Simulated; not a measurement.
**Nudged elastic band run: AlH₅S**

Input:

```yaml
crystal:
  periodic: [false, false, false]
  atoms:
    - { symbol: Al, position_ang: [-0.63129, -0.773509, -0.524574] }
    - { symbol: S, position_ang: [0.646774, 0.71692, 1.171021] }
    - { symbol: H, position_ang: [0.029254, -2.146318, -0.072694] }
    - { symbol: H, position_ang: [-2.0825, -0.393987, 0.001144] }
    - { symbol: H, position_ang: [-0.10267, -0.082127, -1.857642] }
    - { symbol: H, position_ang: [0.337578, 1.922753, 0.648842] }
    - { symbol: H, position_ang: [1.864153, 0.688269, 0.588203] }
basis:
  gaussian: { orbitals: def2-SVP }
hamiltonian:
  xc: cam_b3lyp
neb:
  order_check: false
  images: 9
  f_tol: 0.05
  max_iterations: 60
  final_atoms:
    - { symbol: Al, position_ang: [-0.65928004, -0.69963447, -0.59037053] }
    - { symbol: S, position_ang: [0.44363449, 1.29325508, 0.65445595] }
    - { symbol: H, position_ang: [0.4833998, -1.77694852, -0.32930702] }
    - { symbol: H, position_ang: [-1.96581176, -0.74854702, 0.31385829] }
    - { symbol: H, position_ang: [-0.71736701, 0.01250211, -2.01056968] }
    - { symbol: H, position_ang: [1.68254514, 1.19831417, 0.12570681] }
    - { symbol: H, position_ang: [0.79417839, 0.65305965, 1.79052619] }
  initial_path:
    images:
      - { positions_ang: [[-0.63129, -0.773509, -0.524574], [0.646774, 0.71692, 1.171021], [0.029254, -2.146318, -0.072694], [-2.0825, -0.393987, 0.001144], [-0.10267, -0.082127, -1.857642], [0.337578, 1.922753, 0.648842], [1.864153, 0.688269, 0.588203]] }
      - { positions_ang: [[-0.5976554, -0.74990185, -0.49496495], [0.64444494, 0.71959839, 1.1293945], [0.00536334, -2.14385632, -0.08788034], [-2.06774997, -0.4066641, -0.01123131], [-0.13311354, -0.10959784, -1.86956099], [0.31810766, 1.94596378, 0.6719736], [1.89190197, 0.67645894, 0.6165695]] }
      - { positions_ang: [[-0.56402081, -0.72629469, -0.4653559], [0.64211588, 0.72227677, 1.08776801], [-0.01852731, -2.14139465, -0.10306668], [-2.05299993, -0.4193412, -0.02360663], [-0.16355709, -0.13706867, -1.88147999], [0.29863732, 1.96917457, 0.6951052], [1.91965095, 0.66464888, 0.64493599]] }
      - { positions_ang: [[-0.53038621, -0.70268754, -0.43574685], [0.63978682, 0.72495516, 1.04614151], [-0.04241797, -2.13893297, -0.11825302], [-2.0382499, -0.43201831, -0.03598194], [-0.19400063, -0.16453951, -1.89339898], [0.27916698, 1.99238535, 0.71823679], [1.94739992, 0.65283882, 0.67330249]] }
      - { positions_ang: [[-0.49675162, -0.67908038, -0.40613779], [0.63745775, 0.72763355, 1.00451502], [-0.06630863, -2.1364713, -0.13343936], [-2.02349986, -0.44469541, -0.04835726], [-0.22444418, -0.19201035, -1.90531798], [0.25969664, 2.01559613, 0.74136839], [1.97514889, 0.64102876, 0.70166898]] }
      - { positions_ang: [[-0.46311702, -0.65547323, -0.37652874], [0.63512869, 0.73031194, 0.96288852], [-0.09019928, -2.13400962, -0.1486257], [-2.00874983, -0.45737251, -0.06073257], [-0.25488772, -0.21948119, -1.91723697], [0.2402263, 2.03880692, 0.76449999], [2.00289787, 0.6292187, 0.73003548]] }
      - { positions_ang: [[-0.50234963, -0.66430548, -0.4192971], [0.59682985, 0.84290056, 0.90120201], [0.02452054, -2.0625974, -0.18476197], [-2.00016222, -0.51560741, 0.0141856], [-0.34738358, -0.17308453, -1.93590351], [0.52869007, 1.87070837, 0.63674135], [1.76115397, 0.63398689, 0.94213362]] }
      - { positions_ang: [[-0.54158223, -0.67313773, -0.46206546], [0.55853101, 0.95548919, 0.83951549], [0.13924035, -1.99118518, -0.22089823], [-1.9915746, -0.57384231, 0.08910377], [-0.43987944, -0.12668787, -1.95457006], [0.81715384, 1.70260982, 0.50898272], [1.51941007, 0.63875508, 1.15423176]] }
      - { positions_ang: [[-0.58081484, -0.68196997, -0.50483382], [0.52023217, 1.06807782, 0.77782898], [0.25396017, -1.91977296, -0.25703449], [-1.98298699, -0.63207722, 0.16402195], [-0.5323753, -0.08029121, -1.9732366], [1.1056176, 1.53451127, 0.38122408], [1.27766618, 0.64352327, 1.36632991]] }
      - { positions_ang: [[-0.62004744, -0.69080222, -0.54760217], [0.48193333, 1.18066645, 0.71614246], [0.36867999, -1.84836074, -0.29317076], [-1.97439937, -0.69031212, 0.23894012], [-0.62487116, -0.03389455, -1.99190314], [1.39408137, 1.36641272, 0.25346544], [1.03592228, 0.64829146, 1.57842805]] }
      - { positions_ang: [[-0.65928004, -0.69963447, -0.59037053], [0.44363449, 1.29325508, 0.65445595], [0.4833998, -1.77694852, -0.32930702], [-1.96581176, -0.74854702, 0.31385829], [-0.71736701, 0.01250211, -2.01056968], [1.68254514, 1.19831417, 0.12570681], [0.79417839, 0.65305965, 1.79052619]] }
```

Command:

```bash
$ dft run input.yaml --threads 1 --pin off --max-ram 2048MiB --backend cpu --events-out ev --progress --plain --runs-dir out
```

Output, in part (warnings, iteration lines, the closing report on the highest movable image, with atoms numbered from 0):

```
NEB end point (image 0): max|allowed force component| = 9.710e-3 eV/Å (the criterion of neb.relax_end_points is 1.000e-2)
NEB end point (image 10): max|allowed force component| = 1.054e-2 eV/Å (the criterion of neb.relax_end_points is 1.000e-2)
NEB iter   1: max|band force component| = 5.048e1 eV/Å  barrier→ = 11.5937 eV  barrier← = 11.5937 eV  Δτ_max = 0.2000 Å  (228 SCF iters)
NEB iter   2: max|band force component| = 1.020e1 eV/Å  barrier→ = 1.4287 eV  barrier← = 1.4288 eV  Δτ_max = 0.1994 Å  (224 SCF iters)
NEB iter   3: max|band force component| = 5.728e0 eV/Å  barrier→ = 0.5488 eV  barrier← = 0.5489 eV  Δτ_max = 0.1984 Å  (214 SCF iters)
NEB iter   4: max|band force component| = 1.643e0 eV/Å  barrier→ = 0.1352 eV  barrier← = 0.1352 eV  Δτ_max = 0.2000 Å  (214 SCF iters)
NEB iter   5: max|band force component| = 9.521e-1 eV/Å  barrier→ = 0.0834 eV  barrier← = 0.0834 eV  Δτ_max = 0.2000 Å  (207 SCF iters)
NEB iter   6: max|band force component| = 8.322e-1 eV/Å  barrier→ = 0.0524 eV  barrier← = 0.0525 eV  Δτ_max = 0.1737 Å  (208 SCF iters)
NEB iter   7: max|band force component| = 7.814e-1 eV/Å  barrier→ = 0.0601 eV  barrier← = 0.0602 eV  Δτ_max = 0.0862 Å  (193 SCF iters)
NEB iter   8: max|band force component| = 4.421e-1 eV/Å  barrier→ = 0.0276 eV  barrier← = 0.0276 eV  CI = image 7  Δτ_max = 0.0769 Å  (194 SCF iters)
NEB iter   9: max|band force component| = 1.566e-1 eV/Å  barrier→ = 0.0253 eV  barrier← = 0.0253 eV  CI = image 5  Δτ_max = 0.0474 Å  (185 SCF iters)
NEB iter  10: max|band force component| = 1.157e-1 eV/Å  barrier→ = 0.0251 eV  barrier← = 0.0251 eV  CI = image 5  Δτ_max = 0.0102 Å  (188 SCF iters)
NEB iter  11: max|band force component| = 5.162e-2 eV/Å  barrier→ = 0.0250 eV  barrier← = 0.0250 eV  CI = image 5  Δτ_max = 0.0047 Å  (165 SCF iters)
NEB iter  12: max|band force component| = 8.288e-3 eV/Å  barrier→ = 0.0250 eV  barrier← = 0.0250 eV  CI = image 5  Δτ_max = 0.0000 Å  (347 SCF iters)
Total energy: -17508.00084776 eV, -643.4071638061 hartree
Atom 0 at    -0.674345    -0.735298    -0.543991 Å, force    -0.003710    -0.000301    -0.006116 eV/Å
Atom 1 at     0.424480     1.024886     1.075768 Å, force     0.005003    -0.000329    -0.003781 eV/Å
Atom 2 at     0.386356    -1.889636    -0.271678 Å, force     0.001697     0.000669     0.002363 eV/Å
Atom 3 at    -2.098715    -0.822065     0.150835 Å, force     0.001877     0.001270     0.001990 eV/Å
Atom 4 at    -0.514551     0.140280    -1.863174 Å, force     0.000600     0.000206     0.001741 eV/Å
Atom 5 at     0.945964     1.835508     0.131091 Å, force    -0.003141    -0.002189     0.002613 eV/Å
Atom 6 at     1.592110     0.378326     1.275450 Å, force    -0.002327     0.000674     0.001190 eV/Å
Dipole moment:     0.554466     0.494536     0.317089 e Å
```

The run converged. A vibrational analysis at the climbing image gives one clearly imaginary mode, 109i cm⁻¹: a first-order saddle point.

Final band (atoms are numbered from 1 in the order of the input):

```json
{"image": "0", "path coordinate (Å)": "0.00", "energy (eV)": "0.000", "dihedral H4–Al1–S2–H6 (°)": "-72"}
{"image": "1", "path coordinate (Å)": "0.30", "energy (eV)": "0.002", "dihedral H4–Al1–S2–H6 (°)": "-84"}
{"image": "2", "path coordinate (Å)": "0.59", "energy (eV)": "0.008", "dihedral H4–Al1–S2–H6 (°)": "-96"}
{"image": "3", "path coordinate (Å)": "0.89", "energy (eV)": "0.016", "dihedral H4–Al1–S2–H6 (°)": "-108"}
{"image": "4", "path coordinate (Å)": "1.19", "energy (eV)": "0.023", "dihedral H4–Al1–S2–H6 (°)": "-121"}
{"image": "5", "path coordinate (Å)": "1.48", "energy (eV)": "0.025", "dihedral H4–Al1–S2–H6 (°)": "-133"}
{"image": "6", "path coordinate (Å)": "1.78", "energy (eV)": "0.023", "dihedral H4–Al1–S2–H6 (°)": "-145"}
{"image": "7", "path coordinate (Å)": "2.07", "energy (eV)": "0.016", "dihedral H4–Al1–S2–H6 (°)": "-157"}
{"image": "8", "path coordinate (Å)": "2.36", "energy (eV)": "0.009", "dihedral H4–Al1–S2–H6 (°)": "-169"}
{"image": "9", "path coordinate (Å)": "2.65", "energy (eV)": "0.002", "dihedral H4–Al1–S2–H6 (°)": "179"}
{"image": "10", "path coordinate (Å)": "2.94", "energy (eV)": "0.000", "dihedral H4–Al1–S2–H6 (°)": "167"}
```

Time of the run: 2.6 min on 1 thread of AMD EPYC 7R43 64-Core Processor (Zen 3), with other jobs on the host, peak memory 0.13 GiB.
